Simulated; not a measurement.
## Relative stability

Two relaxed structures of C₃H₃O (charge -1), singlet (PBE0-D4/def2-TZVPD; forces vanish, vibrations not checked).

A:

```json
{"atom": "C1", "x (Å)": "-0.2452", "y (Å)": "0.7710", "z (Å)": "-0.2015"}
{"atom": "C2", "x (Å)": "0.9656", "y (Å)": "-2.3393", "z (Å)": "0.2687"}
{"atom": "C3", "x (Å)": "0.3042", "y (Å)": "-1.3215", "z (Å)": "0.5252"}
{"atom": "O4", "x (Å)": "-0.4071", "y (Å)": "-0.2113", "z (Å)": "0.7892"}
{"atom": "H5", "x (Å)": "-0.5732", "y (Å)": "0.3962", "z (Å)": "-1.1804"}
{"atom": "H6", "x (Å)": "-0.8527", "y (Å)": "1.6361", "z (Å)": "0.0866"}
{"atom": "H7", "x (Å)": "0.8084", "y (Å)": "1.0689", "z (Å)": "-0.2877"}
```

B:

```
atom    x (Å)    y (Å)    z (Å)
  C1  -0.0725   0.6088  -0.4534
  C2  -0.1229  -0.6210   0.0215
  C3   0.5205  -1.5811   0.7569
  O4   1.2406  -2.5470   0.3972
  H5  -0.8985   1.0626  -1.0111
  H6   0.2359  -1.5113   1.8429
  H7   0.8036   1.2663  -0.3423
```

Computed with an electronic-structure code (basis: def2-TZVPPD); correlated methods freeze the cores. B3LYP uses VWN-RPA correlation.

(1) Which structure is lower at CCSD(T), and by how much? (An estimate is asked for; the value comes from the calculation.)

T1 diagnostic: at most 0.019.

Results:

(1) The calculation gives: B, by 1.811 eV (electronic energy, against the other). By their contacts, A is C₃H₃O ([C][C][O][CH3]), total charge -1 and B is C₃H₃O ([CH2][C][CH][O]), total charge -1.

All methods give the same order:

```json
{"method": "PBE-D4", "E(B) − E(A) (eV)": "-2.197"}
{"method": "r2SCAN-D4", "E(B) − E(A) (eV)": "-2.124"}
{"method": "PBE0-D4", "E(B) − E(A) (eV)": "-2.074"}
{"method": "B3LYP-D4", "E(B) − E(A) (eV)": "-2.066"}
{"method": "wB97M-V", "E(B) − E(A) (eV)": "-1.883"}
{"method": "HF", "E(B) − E(A) (eV)": "-1.682"}
{"method": "MP2", "E(B) − E(A) (eV)": "-1.815"}
{"method": "CCSD", "E(B) − E(A) (eV)": "-1.764"}
{"method": "CCSD(T)", "E(B) − E(A) (eV)": "-1.811"}
```

Labels in which every atom is bracketed show which atoms are joined, not bond orders.

For scale, one of the runs: CCSD(T)/def2-TZVPPD, 202 basis functions, launched by `dft run in.yaml --threads 2 --pin off --events-out ev --progress --plain --max-ram 4352MiB`. Time: 88 s of wall clock on 2 CPU threads of an Arm Neoverse V1; the host was shared. Peak host memory: 2.7 GiB.
